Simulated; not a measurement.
# The pair FH···C₂H₆O: a pair, distance and angle

Aim: map the energy of the pair FH···C₂H₆O over two coordinates, and find its wells, ridges and stiffness.

Program: an electronic-structure code. Level of theory: RKS B3LYP-D4/def2-SVPD. These are calculated values, not measurements.

## Step 1: The starting structure

11 atoms, charge 0, spin multiplicity 1.

Atoms are counted from 1 here; the program's logs count them from 0.

Bond lengths: F1–H2 0.967 Å, C3–C4 1.521 Å, C3–H6 1.107 Å, C3–H7 1.106 Å, C3–H8 1.109 Å, C4–O5 1.444 Å, C4–H9 1.106 Å, C4–H10 1.110 Å, O5–H11 0.974 Å. Angles: C4–C3–H6 110.0°, C4–C3–H7 110.7°, C4–C3–H8 111.3°, H6–C3–H7 108.5°, H6–C3–H8 107.6°, H7–C3–H8 108.6°, C3–C4–O5 112.9°, C3–C4–H9 111.0°, C3–C4–H10 111.5°, O5–C4–H9 104.6°, O5–C4–H10 108.9°, H9–C4–H10 107.6°, C4–O5–H11 109.3°.

Geometry (Å):

```tsv
atom	x (Å)	y (Å)	z (Å)
F1	0.1643	0.2323	-2.7243
H2	-0.1616	0.5846	-1.8845
C3	0.1854	-0.9852	0.6772
C4	0.2348	0.5330	0.6004
O5	-0.6225	1.0710	-0.4300
H6	0.8933	-1.3488	1.4473
H7	0.4623	-1.4354	-0.2945
H8	-0.8261	-1.3418	0.9573
H9	1.2486	0.8833	0.3313
H10	-0.0349	0.9978	1.5718
H11	-1.5436	0.8091	-0.2518
```

This geometry comes from a loose relaxation at PBE in a small basis, which is not shown.

## Step 2: Geometry optimisation

Input file input.yaml:

```yaml
crystal:
  periodic: [false, false, false]
  atoms:
    - { symbol: F, position_ang: [0.164347, 0.232256, -2.72435] }
    - { symbol: H, position_ang: [-0.161554, 0.584622, -1.884549] }
    - { symbol: C, position_ang: [0.18541, -0.985173, 0.677163] }
    - { symbol: C, position_ang: [0.234818, 0.532963, 0.60039] }
    - { symbol: O, position_ang: [-0.622526, 1.071048, -0.430026] }
    - { symbol: H, position_ang: [0.89326, -1.34877, 1.447258] }
    - { symbol: H, position_ang: [0.462322, -1.435352, -0.294513] }
    - { symbol: H, position_ang: [-0.826109, -1.341824, 0.957347] }
    - { symbol: H, position_ang: [1.248578, 0.883325, 0.33133] }
    - { symbol: H, position_ang: [-0.034901, 0.997787, 1.571771] }
    - { symbol: H, position_ang: [-1.543644, 0.809118, -0.251821] }
basis:
  gaussian: { orbitals: def2-SVPD }
hamiltonian:
  xc: { name: B3LYP }
  dispersion: d4
output:
  forces: true
relax:
  f_tol: 0.003
  max_steps: 120
```

Launch:

```bash
> dft run input.yaml --threads 1 --pin off --max-ram 2560MiB --backend cpu --events-out ev --progress --plain --runs-dir out
```

Standard output, cut to the lines that bear on the results:

```text
Warning: RAYON_NUM_THREADS=1 ignored (pool sized by the plan → 1); use --threads N
[...]
Functional definition: B3LYP
[...]
1156 factors; their error is unknown
[...]
mean field -6948.05552218 eV, -255.3363308788 hartree, gradient 5.0e-5 eV, S^2 0.000000; 0 other end points of the search recorded, 0 dependent functions left out
[...]
reference -6948.05578698 eV, -255.3363406102 hartree; 18, 18 occupied and 124, 124 virtual orbitals, 1156 factors
relax step   1: F+E_penalty+E_count = -6948.26113500 eV  Δ(F+E_penalty+E_count) = +0.000e0 eV  max|allowed force component| = 4.758e-1 eV/Å  Δτ_max = 0.0000 Å  (27 SCF iters, accepted)
[...]
relax step   3: F+E_penalty+E_count = -6948.27418435 eV  Δ(F+E_penalty+E_count) = -2.099e-3 eV  max|allowed force component| = 4.667e-2 eV/Å  Δτ_max = 0.0229 Å  (30 SCF iters, accepted)
[...]
relax step   5: F+E_penalty+E_count = -6948.27470502 eV  Δ(F+E_penalty+E_count) = -1.415e-4 eV  max|allowed force component| = 1.039e-2 eV/Å  Δτ_max = 0.0243 Å  (30 SCF iters, accepted)
[...]
relax step   7: F+E_penalty+E_count = -6948.27474671 eV  Δ(F+E_penalty+E_count) = -1.516e-5 eV  max|allowed force component| = 4.701e-3 eV/Å  Δτ_max = 0.0086 Å  (32 SCF iters, accepted)
[...]
relax step   9: F+E_penalty+E_count = -6948.27475786 eV  Δ(F+E_penalty+E_count) = -3.548e-6 eV  max|allowed force component| = 7.044e-3 eV/Å  Δτ_max = 0.0049 Å  (31 SCF iters, accepted)
[...]
relax step  10: F+E_penalty+E_count = -6948.27475913 eV  Δ(F+E_penalty+E_count) = -1.268e-6 eV  max|allowed force component| = 1.508e-3 eV/Å  Δτ_max = 0.0009 Å  (20 SCF iters, accepted)
1156 factors; their error is unknown
mean field -6948.07069415 eV, -255.3368884385 hartree, gradient 8.2e-5 eV, S^2 0.000000; 1 other end points of the search recorded, 0 dependent functions left out
[...]
reference -6948.07095922 eV, -255.3368981797 hartree; 18, 18 occupied and 124, 124 virtual orbitals, 1156 factors
Total energy: -6948.27502420 eV, -255.3443974294 hartree
Atom 0 at     0.178261     0.320261    -2.770914 Å, force    -0.000507     0.000480     0.001448 eV/Å
Atom 1 at    -0.156086     0.618258    -1.929846 Å, force     0.000524    -0.000556    -0.001508 eV/Å
Atom 2 at     0.183956    -0.995293     0.706705 Å, force    -0.000093    -0.000219    -0.000089 eV/Å
Atom 3 at     0.235347     0.518922     0.592886 Å, force    -0.000557     0.000344    -0.000711 eV/Å
Atom 4 at    -0.631791     1.025823    -0.434574 Å, force     0.000363    -0.000139     0.000681 eV/Å
Atom 5 at     0.890150    -1.338658     1.476898 Å, force     0.000105    -0.000011     0.000159 eV/Å
Atom 6 at     0.452540    -1.465578    -0.248857 Å, force     0.000013    -0.000078    -0.000149 eV/Å
Atom 7 at    -0.821208    -1.338042     0.997039 Å, force    -0.000179    -0.000137     0.000045 eV/Å
Atom 8 at     1.239027     0.856696     0.305498 Å, force     0.000124     0.000197    -0.000158 eV/Å
Atom 9 at    -0.020875     1.001956     1.548963 Å, force    -0.000071     0.000161     0.000254 eV/Å
Atom 10 at    -1.549319     0.795655    -0.243796 Å, force     0.000277    -0.000042     0.000029 eV/Å
Dipole moment:    -0.244861    -0.087104     0.881931 e Å
```

Wall time 65 s (1 thread of Arm Neoverse V1, shared host); peak memory 0.27 GiB.

The steps of the relaxation:

```tsv
step	energy from step 1 (eV)	largest force component (eV/Å)
1	0.0000	0.4758
2	-0.0110	0.2026
3	-0.0130	0.0467
4	-0.0134	0.0262
5	-0.0136	0.0104
6	-0.0136	0.0089
7	-0.0136	0.0047
8	-0.0136	0.0067
9	-0.0136	0.0070
10	-0.0136	0.0015
```

Close pairs (by a distance rule), those that changed most:

```tsv
bond	before (Å)	after (Å)	change (Å)
F1–H2	0.967	0.953	-0.014
O5–H11	0.974	0.965	-0.009
C4–H10	1.110	1.101	-0.009
C4–H9	1.106	1.097	-0.009
C3–H7	1.106	1.098	-0.008
C3–H8	1.109	1.101	-0.008
C4–O5	1.444	1.437	-0.008
C3–H6	1.107	1.100	-0.007
```

## Step 3: Reference: C₂H₆O by itself, as typed

Input file input.yaml:

```yaml
crystal:
  periodic: [false, false, false]
  atoms:
    - { symbol: C, position_ang: [0.183956, -0.995293, 0.706705] }
    - { symbol: C, position_ang: [0.235347, 0.518922, 0.592886] }
    - { symbol: O, position_ang: [-0.631791, 1.025823, -0.434574] }
    - { symbol: H, position_ang: [0.89015, -1.338658, 1.476898] }
    - { symbol: H, position_ang: [0.45254, -1.465578, -0.248857] }
    - { symbol: H, position_ang: [-0.821208, -1.338042, 0.997039] }
    - { symbol: H, position_ang: [1.239027, 0.856696, 0.305498] }
    - { symbol: H, position_ang: [-0.020875, 1.001956, 1.548963] }
    - { symbol: H, position_ang: [-1.549319, 0.795655, -0.243796] }
basis:
  gaussian: { orbitals: def2-SVPD }
hamiltonian:
  xc: { name: B3LYP }
  dispersion: d4
output:
  forces: true
```

Launch:

```bash
> dft run input.yaml --threads 1 --pin off --max-ram 2560MiB --backend cpu --events-out ev --progress --plain --runs-dir out
```

Standard output, cut to the lines that bear on the results:

```text
Warning: RAYON_NUM_THREADS=1 ignored (pool sized by the plan → 1); use --threads N
[...]
Functional definition: B3LYP
[...]
907 factors; their error is unknown
[...]
mean field -4216.18932146 eV, -154.9420997280 hartree, gradient 4.4e-5 eV, S^2 0.000000; 0 other end points of the search recorded, 0 dependent functions left out
[...]
reference -4216.18955945 eV, -154.9421084738 hartree; 13, 13 occupied and 98, 98 virtual orbitals, 907 factors
Total energy: -4216.34901396 eV, -154.9479683192 hartree
Atom 0 at     0.183956    -0.995293     0.706705 Å, force     0.052361     0.005607     0.080580 eV/Å
Atom 1 at     0.235347     0.518922     0.592886 Å, force    -0.474416     0.197073    -0.408446 eV/Å
Atom 2 at    -0.631791     1.025823    -0.434574 Å, force     0.224666    -0.081700     0.109627 eV/Å
Atom 3 at     0.890150    -1.338658     1.476898 Å, force     0.013236    -0.045050     0.022250 eV/Å
Atom 4 at     0.452540    -1.465578    -0.248857 Å, force    -0.008550     0.002002    -0.014769 eV/Å
Atom 5 at    -0.821208    -1.338042     0.997039 Å, force    -0.003272    -0.000921    -0.008202 eV/Å
Atom 6 at     1.239027     0.856696     0.305498 Å, force     0.035743    -0.003582     0.007987 eV/Å
Atom 7 at    -0.020875     1.001956     1.548963 Å, force     0.068388    -0.043403     0.143050 eV/Å
Atom 8 at    -1.549319     0.795655    -0.243796 Å, force     0.091843    -0.030025     0.067923 eV/Å
Dipole moment:    -0.077055    -0.210479     0.291198 e Å
```

It took 3.1 s on 1 thread of Arm Neoverse V1, shared host; peak memory 0.17 GiB.

## Step 4: The part HF alone, at the geometry typed

Input file input.yaml:

```yaml
crystal:
  periodic: [false, false, false]
  atoms:
    - { symbol: F, position_ang: [0.178261, 0.320261, -2.770914] }
    - { symbol: H, position_ang: [-0.156086, 0.618258, -1.929846] }
basis:
  gaussian: { orbitals: def2-SVPD }
hamiltonian:
  xc: { name: B3LYP }
  dispersion: d4
output:
  forces: true
```

Launch:

```bash
> dft run input.yaml --threads 1 --pin off --max-ram 2560MiB --backend cpu --events-out ev --progress --plain --runs-dir out
```

Standard output, cut to the lines that bear on the results:

```text
Warning: RAYON_NUM_THREADS=1 ignored (pool sized by the plan → 1); use --threads N
[...]
Functional definition: B3LYP
[...]
249 factors; their error is unknown
[...]
mean field -2731.36972440 eV, -100.3759859828 hartree, gradient 5.2e-5 eV, S^2 0.000000; 0 other end points of the search recorded, 0 dependent functions left out
[...]
reference -2731.36988248 eV, -100.3759917921 hartree; 5, 5 occupied and 26, 26 virtual orbitals, 249 factors
Total energy: -2731.37289336 eV, -100.3761024400 hartree
Atom 0 at     0.178261     0.320261    -2.770914 Å, force    -0.524858     0.467795     1.320308 eV/Å
Atom 1 at    -0.156086     0.618258    -1.929846 Å, force     0.524858    -0.467795    -1.320308 eV/Å
Dipole moment:    -0.137744     0.122768     0.346502 e Å
```

Run time: 0.23 s. Hardware: 1 thread of Arm Neoverse V1, shared host; peak memory 0.065 GiB.

## Step 5: Plan of the scan

The axes are (1) distance O5···H2: 11 values from 1.362 to 2.762 Å; (2) turn of F1, H2 about O5: 11 values from −90 to 90 °.

Nothing else is relaxed (both partners rigid). Energies count from the two partners far apart, frozen as in the relaxed pair, each in its own basis (no counterpoise correction). Points are written as (first, second).

Below, 3 of the grid's runs; all are launched alike.

## Step 6: The run at (1.362 Å, −54°)

Input file input.yaml:

```yaml
crystal:
  periodic: [false, false, false]
  atoms:
    - { symbol: F, position_ang: [-1.025256, 2.152761, -2.415147] }
    - { symbol: H, position_ang: [-0.899196, 1.718456, -1.576414] }
    - { symbol: C, position_ang: [0.183956, -0.995293, 0.706705] }
    - { symbol: C, position_ang: [0.235347, 0.518922, 0.592886] }
    - { symbol: O, position_ang: [-0.631791, 1.025823, -0.434574] }
    - { symbol: H, position_ang: [0.89015, -1.338658, 1.476898] }
    - { symbol: H, position_ang: [0.45254, -1.465578, -0.248857] }
    - { symbol: H, position_ang: [-0.821208, -1.338042, 0.997039] }
    - { symbol: H, position_ang: [1.239027, 0.856696, 0.305498] }
    - { symbol: H, position_ang: [-0.020875, 1.001956, 1.548963] }
    - { symbol: H, position_ang: [-1.549319, 0.795655, -0.243796] }
basis:
  gaussian: { orbitals: def2-SVPD }
hamiltonian:
  xc: { name: B3LYP }
  dispersion: d4
output:
  forces: true
```

Launch:

```bash
> dft run input.yaml --threads 1 --pin off --max-ram 2560MiB --backend cpu --events-out ev --progress --plain --runs-dir out
```

Standard output, cut to the lines that bear on the results:

```text
Warning: RAYON_NUM_THREADS=1 ignored (pool sized by the plan → 1); use --threads N
[...]
Functional definition: B3LYP
[...]
1156 factors; their error is unknown
[...]
mean field -6947.75541049 eV, -255.3253019778 hartree, gradient 4.7e-5 eV, S^2 0.000000; 0 other end points of the search recorded, 0 dependent functions left out
[...]
reference -6947.75568005 eV, -255.3253118838 hartree; 18, 18 occupied and 124, 124 virtual orbitals, 1156 factors
Total energy: -6947.95082119 eV, -255.3324831886 hartree
Atom 0 at    -1.025256     2.152761    -2.415147 Å, force    -0.460273     0.586019    -1.000116 eV/Å
Atom 1 at    -0.899196     1.718456    -1.576414 Å, force     0.738470     0.338621    -0.504011 eV/Å
Atom 2 at     0.183956    -0.995293     0.706705 Å, force    -0.052269     0.037659    -0.043863 eV/Å
Atom 3 at     0.235347     0.518922     0.592886 Å, force     0.195673     0.120444    -0.098870 eV/Å
Atom 4 at    -0.631791     1.025823    -0.434574 Å, force    -0.384418    -0.922352     1.417636 eV/Å
Atom 5 at     0.890150    -1.338658     1.476898 Å, force    -0.005765     0.022017     0.001163 eV/Å
Atom 6 at     0.452540    -1.465578    -0.248857 Å, force    -0.002924    -0.002148     0.003712 eV/Å
Atom 7 at    -0.821208    -1.338042     0.997039 Å, force     0.006779    -0.006502    -0.003563 eV/Å
Atom 8 at     1.239027     0.856696     0.305498 Å, force    -0.012610     0.007800     0.003894 eV/Å
Atom 9 at    -0.020875     1.001956     1.548963 Å, force     0.007002    -0.009612    -0.005339 eV/Å
Atom 10 at    -1.549319     0.795655    -0.243796 Å, force    -0.029664    -0.171947     0.229358 eV/Å
Dipole moment:     0.086427    -0.584946     0.929470 e Å
```

Run time: 6 s. Hardware: 1 thread of Arm Neoverse V1, shared host; peak memory 0.26 GiB.

On the map this point reads −22 kJ/mol.

## Step 7: Grid point (1.509 Å, 36°)

Changes to input.yaml since step 6:

```diff
@@ -3,4 +3,4 @@
   atoms:
-    - { symbol: F, position_ang: [-1.025256, 2.152761, -2.415147] }
-    - { symbol: H, position_ang: [-0.899196, 1.718456, -1.576414] }
+    - { symbol: F, position_ang: [0.643802, -0.67939, -1.664843] }
+    - { symbol: H, position_ang: [0.130773, -0.000634, -1.2358] }
     - { symbol: C, position_ang: [0.183956, -0.995293, 0.706705] }
```

Launch:

```bash
> dft run input.yaml --threads 1 --pin off --max-ram 2560MiB --backend cpu --events-out ev --progress --plain --runs-dir out
```

Standard output, cut to the lines that bear on the results:

```text
Warning: RAYON_NUM_THREADS=1 ignored (pool sized by the plan → 1); use --threads N
[...]
Functional definition: B3LYP
[...]
1156 factors; their error is unknown
[...]
mean field -6947.12379383 eV, -255.3020904937 hartree, gradient 6.3e-5 eV, S^2 0.000000; 0 other end points of the search recorded, 0 dependent functions left out
[...]
reference -6947.12405082 eV, -255.3020999378 hartree; 18, 18 occupied and 124, 124 virtual orbitals, 1156 factors
Total energy: -6947.35085848 eV, -255.3104349658 hartree
Atom 0 at     0.643802    -0.679390    -1.664843 Å, force     0.668249     0.221243    -2.428052 eV/Å
Atom 1 at     0.130773    -0.000634    -1.235800 Å, force    -0.441934     0.297409    -1.022083 eV/Å
Atom 2 at     0.183956    -0.995293     0.706705 Å, force    -0.132995    -0.604882     0.930142 eV/Å
Atom 3 at     0.235347     0.518922     0.592886 Å, force     0.099664     0.164576     1.155501 eV/Å
Atom 4 at    -0.631791     1.025823    -0.434574 Å, force     0.059165     0.062813    -0.082440 eV/Å
Atom 5 at     0.890150    -1.338658     1.476898 Å, force    -0.044841     0.092263     0.127465 eV/Å
Atom 6 at     0.452540    -1.465578    -0.248857 Å, force    -0.127773    -0.265777     1.149269 eV/Å
Atom 7 at    -0.821208    -1.338042     0.997039 Å, force    -0.051732     0.060747     0.150882 eV/Å
Atom 8 at     1.239027     0.856696     0.305498 Å, force    -0.012768     0.020225     0.023820 eV/Å
Atom 9 at    -0.020875     1.001956     1.548963 Å, force     0.019413     0.004720    -0.014960 eV/Å
Atom 10 at    -1.549319     0.795655    -0.243796 Å, force    -0.034448    -0.053338     0.010455 eV/Å
Dipole moment:    -0.336099     0.147739     0.531773 e Å
```

It took 7.9 s on 1 thread of Arm Neoverse V1, shared host; peak memory 0.27 GiB.

That is 36 kJ/mol from the zero.

## Step 8: Point (1.621 Å, 0°)

Changes to input.yaml since step 7:

```diff
@@ -3,4 +3,4 @@
   atoms:
-    - { symbol: F, position_ang: [0.643802, -0.67939, -1.664843] }
-    - { symbol: H, position_ang: [0.130773, -0.000634, -1.2358] }
+    - { symbol: F, position_ang: [0.178206, 0.320308, -2.770743] }
+    - { symbol: H, position_ang: [-0.15614, 0.618305, -1.929675] }
     - { symbol: C, position_ang: [0.183956, -0.995293, 0.706705] }
```

Launch:

```bash
> dft run input.yaml --threads 1 --pin off --max-ram 2560MiB --backend cpu --events-out ev --progress --plain --runs-dir out
```

Standard output, cut to the lines that bear on the results:

```text
Warning: RAYON_NUM_THREADS=1 ignored (pool sized by the plan → 1); use --threads N
[...]
Functional definition: B3LYP
[...]
1156 factors; their error is unknown
[...]
mean field -6948.07069088 eV, -255.3368883182 hartree, gradient 5.1e-5 eV, S^2 0.000000; 0 other end points of the search recorded, 0 dependent functions left out
[...]
reference -6948.07095610 eV, -255.3368980649 hartree; 18, 18 occupied and 124, 124 virtual orbitals, 1156 factors
Total energy: -6948.27502582 eV, -255.3443974890 hartree
Atom 0 at     0.178206     0.320308    -2.770743 Å, force    -0.000232     0.000230     0.000663 eV/Å
Atom 1 at    -0.156140     0.618305    -1.929675 Å, force     0.000419    -0.000489    -0.001302 eV/Å
Atom 2 at     0.183956    -0.995293     0.706705 Å, force    -0.000133    -0.000187    -0.000102 eV/Å
Atom 3 at     0.235347     0.518922     0.592886 Å, force    -0.000435     0.000265    -0.000617 eV/Å
Atom 4 at    -0.631791     1.025823    -0.434574 Å, force     0.000180    -0.000013     0.001230 eV/Å
Atom 5 at     0.890150    -1.338658     1.476898 Å, force     0.000112    -0.000003     0.000168 eV/Å
Atom 6 at     0.452540    -1.465578    -0.248857 Å, force    -0.000000     0.000002    -0.000151 eV/Å
Atom 7 at    -0.821208    -1.338042     0.997039 Å, force    -0.000191    -0.000155     0.000036 eV/Å
Atom 8 at     1.239027     0.856696     0.305498 Å, force     0.000120     0.000224    -0.000157 eV/Å
Atom 9 at    -0.020875     1.001956     1.548963 Å, force    -0.000093     0.000154     0.000217 eV/Å
Atom 10 at    -1.549319     0.795655    -0.243796 Å, force     0.000254    -0.000027     0.000015 eV/Å
Dipole moment:    -0.244869    -0.087103     0.881980 e Å
```

It took 7.3 s on 1 thread of Arm Neoverse V1, shared host; peak memory 0.26 GiB.

Energy on the map's scale: −53 kJ/mol.

## Step 9: The map

100 points were computed, and 21 have no value (skipped by design, atoms too close, or no result). Energies in kJ/mol, from the two partners far apart, frozen as in the relaxed pair, each in its own basis (no counterpoise correction):

```
turn of F1, H2 about O5 (°) ↓, distance O5···H2 (Å) →  1.362  1.418  1.509  1.621  1.750  1.892  2.047  2.211  2.386  2.570  2.762
                                                   90      –      –      –      –      –      –      –      –      –      –      –
                                                   72      –      –      –      –      –      –      –      –   2150      –      –
                                                   54    894    869    825    763    682    585    480    380    289    210    143
                                                   36     66     52     36     22     11      3     −2     −5     −8     −9     −9
                                                   18    −29    −36    −44    −47    −47    −43    −38    −33    −27    −22    −18
                                                    0    −38    −45    −51    −53    −52    −47    −41    −35    −29    −23    −19
                                                  −18    −35    −42    −49    −51    −50    −45    −40    −34    −28    −23    −19
                                                  −36    −29    −36    −43    −46    −45    −42    −37    −32    −26    −22    −18
                                                  −54    −22    −30    −37    −41    −41    −38    −34    −29    −24    −20    −16
                                                  −72    −16    −24    −32    −37    −37    −35    −31    −27    −22    −19    −15
                                                  −90    −10    −19    −28    −33    −34    −32    −29    −25    −21    −17    −14
```

On the same grid, dipole moment (D):

| turn of F1, H2 about O5 (°) ↓, distance O5···H2 (Å) → | 1.362 | 1.418 | 1.509 | 1.621 | 1.750 | 1.892 | 2.047 | 2.211 | 2.386 | 2.570 | 2.762 |
| --- | --- | --- | --- | --- | --- | --- | --- | --- | --- | --- | --- |
| 90 | – | – | – | – | – | – | – | – | – | – | – |
| 72 | – | – | – | – | – | – | – | – | 1.48 | – | – |
| 54 | 1.81 | 1.64 | 1.38 | 1.08 | 0.82 | 0.72 | 0.87 | 1.21 | 1.62 | 2.03 | 2.39 |
| 36 | 3.23 | 3.18 | 3.10 | 3.03 | 2.98 | 2.94 | 2.93 | 2.94 | 2.95 | 2.97 | 2.99 |
| 18 | 4.20 | 4.13 | 4.04 | 3.93 | 3.82 | 3.72 | 3.63 | 3.56 | 3.49 | 3.43 | 3.37 |
| 0 | 4.76 | 4.68 | 4.56 | 4.42 | 4.28 | 4.14 | 4.02 | 3.91 | 3.82 | 3.73 | 3.66 |
| −18 | 5.10 | 5.01 | 4.86 | 4.71 | 4.55 | 4.40 | 4.26 | 4.14 | 4.03 | 3.94 | 3.86 |
| −36 | 5.26 | 5.16 | 5.01 | 4.85 | 4.68 | 4.52 | 4.38 | 4.25 | 4.14 | 4.04 | 3.96 |
| −54 | 5.29 | 5.19 | 5.04 | 4.87 | 4.70 | 4.54 | 4.40 | 4.27 | 4.16 | 4.06 | 3.98 |
| −72 | 5.21 | 5.12 | 4.96 | 4.80 | 4.63 | 4.47 | 4.33 | 4.20 | 4.09 | 4.00 | 3.92 |
| −90 | 5.04 | 4.94 | 4.79 | 4.63 | 4.47 | 4.31 | 4.17 | 4.05 | 3.94 | 3.85 | 3.77 |

## Step 10: Outcome

| quantity | value |
| --- | --- |
| lowest point | (1.621 Å, 0°), −53 kJ/mol |
| highest computed point (blank points may lie higher) | (2.386 Å, 72°), 2203 kJ/mol above the lowest |
| dipole moment (D) | 0.72 at (1.892 Å, 54°) to 5.29 at (1.362 Å, −54°); 4.42 at the lowest point |
| time for the whole task | 12 min on 1 thread, shared host |

In words: The lowest computed point is at (1.621 Å, 0°), −53 kJ/mol from the two partners far apart, frozen as in the relaxed pair, each in its own basis (no counterpoise correction). The grid is coarse, so the lowest point of the scanned range may lie between grid points; coordinates that were held can hide deeper minima. No other kind of well shows on this grid. The highest computed point, (2.386 Å, 72°), lies 2203 kJ/mol above the lowest. Round the minimum the two coordinates are nearly uncoupled. Between some neighbouring points the energy changes steeply, from close contacts of the rigid frames or a change of state; the map doesn't tell which. No counterpoise correction was made, so wells between separate parts tend to come out somewhat too deep.
